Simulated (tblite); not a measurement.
C₃H₇S (doublet state).
Numbering: `[CH2:1][C@@H:2]([CH3:3])[SH:4]` (hydrogens: H5, H6 on C1; H7 on C2; H8, H9, H10 on C3; H11 on S4)

Cartesian coordinates in Å at the GFN2-xTB level; atoms count from 1:
```xyz
11
C3H7S angstrom
C      1.3361    0.1358    0.2266
C      0.0032    0.2721   -0.2473
C     -0.7389   -1.0064   -0.5656
S     -0.9996    1.0741    1.2717
H      1.6212   -0.7341    0.7887
H      2.0131    0.9702    0.2187
H     -0.1320    1.0362   -1.0113
H     -0.6657   -1.7041    0.2654
H     -0.3031   -1.4671   -1.4507
H     -1.7891   -0.8022   -0.7584
H     -0.3396    2.2281    1.2362
```

Computed values, GFN2-xTB/tblite, gas phase, harmonic and unscaled. Against measured fundamentals such values can be off by several per cent, at times by over 20. Modes of hydrogen on sulfur can be 10 to 20 % off. One conformer, not necessarily the lowest. Open shells enter through the occupations alone, without spin polarisation, and single modes of such species can be off by tens of per cent.

Harmonic wavenumbers (cm⁻¹): 170.6, 198.0, 247.3, 264.0, 346.8, 377.6, 418.9, 669.9, 738.1, 906.7, 946.9, 1029.8, 1088.9, 1159.9, 1208.8, 1334.0, 1405.9, 1421.1, 1480.9, 1486.5, 2452.0, 2975.4, 3020.6, 3042.1, 3045.4, 3121.2, 3161.3.

A = 8276, B = 4489, C = 3228 MHz; mass 75.027 u (most abundant isotopes); point group C1, symmetry number 1; spin multiplicity 2.

Zero-point energy?

½Σν̃ = 18859 cm⁻¹ = 225.61 kJ/mol.

Give the ideal-gas entropy at 298.15 K and 1 bar in the rigid-rotor, harmonic-oscillator model (classical rotation).

Translation 162.71, rotation 106.26, vibration 51.34, spin (R ln 2) 5.76: S = 326.1 J/(mol K).

And Cp and H(298.15 K) − H(0)?

Cp = 99.76 J/(mol K), of which vibrations give 66.51 (their classical limit is 27 R = 224.5); H(298.15 K) − H(0) = 19.28 kJ/mol without the zero-point energy, 9.37 from vibrations.

What must be added to the electronic energy to get the Gibbs energy at 298.15 K and 1 bar?

ZPE + [H(298.15 K) − H(0)] − T·S = 225.61 + 19.28 − 97.22 = 147.67 kJ/mol.

Which modes carry the vibrational entropy at 298.15 K?

170.6 cm⁻¹: 10.16; 198.0 cm⁻¹: 9.00; 247.3 cm⁻¹: 7.32; 264.0 cm⁻¹: 6.84; 346.8 cm⁻¹: 4.94; 377.6 cm⁻¹: 4.39 J/(mol K); the other 21 give 8.68 together.

How do the functions run with temperature in this model?

| T (K) | S (J/(mol K)) | Cp (J/(mol K)) | H − H(0) (kJ/mol) | G − H(0) (kJ/mol) | ln q(vib) |
| --- | --- | --- | --- | --- | --- |
| 50 | 216.0 | 36.3 | 1.69 | -9.11 | 0.01 |
| 100 | 245.8 | 52.1 | 3.88 | -20.69 | 0.21 |
| 373.15 | 350.1 | 114.9 | 27.34 | -103.30 | 3.36 |
| 500 | 387.0 | 137.3 | 43.39 | -150.10 | 4.99 |
| 750 | 449.2 | 169.6 | 82.02 | -254.86 | 8.14 |
| 1000 | 501.2 | 192.1 | 127.39 | -373.84 | 11.08 |

q(vib) and H(0) count from the zero-point level.

Hindered rotation and anharmonicity are outside this model. Other conformers, if any are populated, would add a mixing term that is left out. The structure is chiral; the term R ln 2 for an equal mix with its mirror image is left out.

Time and hardware: the GFN2-xTB harmonic vibrations run behind this (11 atoms in its input) took 0.51 s (wall time) on one thread of Intel Xeon at 2.5 GHz. The host was shared, so the time is rough.
